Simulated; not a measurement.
System: C4H6B (charge 0, doublet). SMILES: CB(C#[C])C
Geometry: optimised at B3LYP-D3(BJ)/def2-TZVP.

Wanted: enthalpy of formation at 298 K, in kcal/mol. Set-up: open shells spin-unrestricted; non-relativistic; no dispersion term unless named; six Cartesian d functions in 6-31G* and its kin unless marked 5d; no spin-orbit coupling. Ab initio and DFT rows: single points at B3LYP-D3(BJ) geometries, with unscaled harmonic terms from B3LYP/6-31G* at its own minima, enthalpies of formation by atomisation with measured atoms.

| species | coefficient | E at B3LYP/6-31G*, Eh | E at PBE/def2-TZVPD, Eh | H(298 K) - E, kcal/mol |
|---|---|---|---|---|
| [C]#CB(C)C | +1 | -180.73336 | -180.53115 | 57.53 |
| B atom | -1 | -24.65435 | -24.61015 | - |
| C atom | -4 | -37.84628 | -37.79605 | - |
| H atom | -6 | -0.50027 | -0.49962 | - |

The atoms take no thermal term, since their enthalpies of formation at 0 K are used: the result is the sum of coefficient times E, plus the molecule's thermal term, plus number times (enthalpy of formation minus H(298) - H(0)) over the atoms. Measured values of the atoms (G2/97 table in ASE), kcal/mol:

| atom | number | enthalpy of formation of the gas at 0 K | H(298) - H(0) of the element's standard state |
|---|---|---|---|
| B | 1 | 136.20 | 0.29 |
| C | 4 | 169.98 | 0.25 |
| H | 6 | 51.63 | 1.01 |

 1 Eh = 627.5095 kcal/mol.

**Question.** Compute it at each level from the table.

**Answer.** 
- B3LYP/6-31G*: the sum of coefficient times E is -1.69227 Eh, or -1061.92 kcal/mol; the thermal terms add 57.53; the atoms' measured terms add 1118.55. Result: 114.2 kcal/mol.
- PBE/def2-TZVPD: the sum of coefficient times E is -1.73908 Eh, or -1091.29 kcal/mol; the thermal terms add 57.53; the atoms' measured terms add 1118.55. Result: 84.8 kcal/mol.
